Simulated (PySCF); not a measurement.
Lewis adducts of In(F)3. Isolated molecules, 0 K electronic values unless said otherwise. One relaxed conformer stands for each flexible species; it need not be the lowest. Strings in code marks are SMILES.

Method: PBE0-D4/def2-TZVP // PBE0-D4/def2-SVP (PySCF). Delta-SCF ions had no search for a lower state. Excitations are Tamm–Dancoff values on a coarser integration grid. The basis has no diffuse functions, so Rydberg states are missing or too high.

```
species                              S1–T1 gap (TDA) (eV)  HOMO (eV)  vertical ionisation energy (Delta-SCF) (eV)  HOMO–LUMO gap (eV)
-----------------------------------  --------------------  ---------  -------------------------------------------  ------------------
adduct with NH3 ([In(F)3(NH3)])                      0.58     -10.03                                        12.28                8.19
free base NH3 (`N`)                                     –      -7.70                                        10.87                8.71
adduct with H2O ([In(F)3(H2O)])                      0.58     -10.55                                        12.82                8.04
free base H2O (`O`)                                     –      -8.90                                        12.53                9.73
adduct with CH3CN ([In(F)3(CH3CN)])                  0.60      -9.79                                        12.00                8.30
free base CH3OH (`CO`)                               0.42      -7.88                                        10.78                8.98
```
